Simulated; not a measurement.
C3H8O2 can be A, `COCCO`, or B, `COCOC`.

Calculated with an electronic-structure code (gas phase, PBE0-D4/def2-TZVP geometries, no zero-point term in ΔE). CBS: MP2 limit from def2 TZ/QZ plus the TZ coupled-cluster correction, frozen cores. Functionals use def2-TZVPP. B3LYP here is the variant with VWN-RPA as its local correlation; programs differ in this. Each species was taken in one conformer, which may not be the lowest.

A:

Z-matrix (Å, degrees):
```
C
O 1 1.401
H 1 1.099 2 111.4
H 1 1.090 2 107.7 3 -119.5
H 1 1.099 2 111.4 3 121.2
C 2 1.407 1 112.9 3 -59.9
C 6 1.507 2 107.4 1 174.7
H 6 1.101 2 110.7 1 -64.7
H 6 1.100 2 110.1 1 55.0
O 7 1.407 6 111.7 2 -60.9
H 7 1.099 6 109.1 2 62.3
H 7 1.093 6 109.6 2 -179.6
H 10 0.963 7 106.4 6 50.7
```

B:

```xyz
13

C    -1.7986    0.3633    0.3512
O    -0.6268   -0.0480    1.0163
C     0.1214   -0.9694    0.2897
O     0.6887   -0.4465   -0.8685
C     1.6890    0.5119   -0.6128
H    -2.3258    1.0435    1.0197
H    -2.4466   -0.4954    0.1302
H    -1.5725    0.8803   -0.5866
H    -0.5060   -1.8059   -0.0441
H     0.8979   -1.3243    0.9794
H     2.0927    0.8205   -1.5767
H     2.4981    0.0830   -0.0066
H     1.2884    1.3869   -0.0913
```

(1) Which is lower in electronic energy at CCSD(T)/CBS, and by how much? (An estimate is asked.)

(2) Give E(B) − E(A) in kJ/mol with PBE-D4, ωB97M-V, B3LYP, CCSD/def2-TZVPP, r2SCAN-D4, MP2/def2-TZVPP, B2PLYP. (Estimate.)

Largest T1 diagnostic: 0.011.

Results:

(1) The program gave: A, by 22.7 kJ/mol.

(2) The program gave: PBE-D4 18.2, ωB97M-V 19.9, B3LYP 17.1, CCSD/def2-TZVPP 20.5, r2SCAN-D4 17.7, MP2/def2-TZVPP 22.4, B2PLYP 18.4. None reverses the order clearly.

In def2-TZVPP, CCSD(T) changes the Hartree–Fock value by +3.7 kJ/mol (the triples alone add −0.8 kJ/mol) and MP2 changes it by +6.4 kJ/mol.

Wall times of runs on species here (13 atoms): PBE-D4/def2-TZVPP single point (2 runs), 2.2 to 3.6 s each on 2 to 4 threads; r2SCAN-D4/def2-TZVPP single point (2 runs), 3.6 to 6 s each on 2 to 4 threads; PBE0-D4/def2-TZVP relaxation (2 runs), 16 s each on 2 to 4 threads, plus one NVIDIA H100 GPU for one of the runs; PBE0-D4/def2-TZVP vibrational analysis, 2.2 min on 4 threads. They ran on AMD EPYC 7R13 or Arm Neoverse V2. The hosts and some GPUs were shared, so the times are rough. The program was a development build.
